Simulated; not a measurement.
Calculated with an electronic-structure code (gas phase, PBE0-D4/def2-TZVP geometries, no zero-point term in ΔE). CBS: MP2 limit from def2 TZ/QZ plus the TZ coupled-cluster correction, frozen cores. This one scheme is used for every species. DFT in def2-TZVPP. HSE06 is defined as in plane-wave codes. Each species was taken in one conformer, which may not be the lowest.

Reaction (substitution at a C–C bond): `CCC=S` + H₂S → `S=CS` + `CC`

`CCC=S`:

Cartesian coordinates in Å:
```
C -0.032 -0.392 1.118
C -0.535 -0.060 -0.286
C 0.554 0.480 -1.141
S 0.590 1.926 -1.843
H 0.312 0.510 1.628
H -0.830 -0.837 1.714
H 0.800 -1.100 1.086
H -1.361 0.652 -0.251
H -0.904 -0.981 -0.758
H 1.406 -0.196 -1.267
```

H₂S:

```xyz
3

S    -0.236   -0.315    0.478
H     0.261    0.922    0.335
H    -0.025   -0.608   -0.813
```

`S=CS`:

```xyz
5

S    -0.080    1.495    0.871
C    -0.261   -0.057    0.471
S     0.274   -0.876   -0.944
H    -0.780   -0.758    1.128
H     0.847    0.196   -1.525
```

`CC`:

```xyz
8

C    -0.025   -0.715   -0.253
C     0.025    0.715    0.253
H    -0.693   -1.331    0.354
H    -0.383   -0.762   -1.284
H     0.963   -1.182   -0.228
H     0.693    1.331   -0.354
H     0.383    0.761    1.284
H    -0.963    1.182    0.228
```

| level | ΔE (kJ/mol) |
| --- | --- |
| HSE06-D4 | -20.4 |
| revPBE | -31.4 |
| PBE0 | -20.9 |
| MP2/def2-TZVPP | -13.1 |

What does CCSD(T)/CBS give? (An estimate is asked.)

The program gave: -9.0 kJ/mol. The listed levels differ from it by -11.4, -22.4, -11.9, -4.1 kJ/mol.

Largest T1 diagnostic among the species: 0.018.

From r2SCAN to r2SCAN0 (25 % exact exchange), in def2-TZVPP and without D4, ΔE moves by +7.1 kJ/mol. Leaving LDA and LC-ωPBE aside and taking each functional with its dispersion term where it has one, the values, not all of them listed here, spread over 18.7 kJ/mol, from revPBE-D4 to ωB97X-V. LDA lies +4.9 kJ/mol from PBE without D4.

CCSD(T)/CBS has its own doubt, a few kJ/mol and more with outer-core shells, so smaller differences from it don't rank the levels.

Wall-clock times of runs on species here (3 to 10 atoms): revPBE-D4/def2-TZVPP single point (4 runs), 0.15 to 2.1 s each; PBE-D4/def2-TZVPP single point (4 runs), 0.2 to 2.6 s each; LC-wPBE/def2-TZVPP single point (2 runs), 1.5 to 2.7 s each; wB97X-V/def2-TZVPP single point (4 runs), 0.45 to 7.5 s each; CCSD(T)/def2-TZVPP single point (4 runs), 0.3 to 73 s each; PBE0-D4/def2-TZVP vibrational analysis (4 runs), 2.9 s to 2.3 min each. They ran on 2 threads of AMD EPYC 7B13 or Arm Neoverse V1 (where recorded). Some hosts were shared, so the times are rough. The program was a development build.
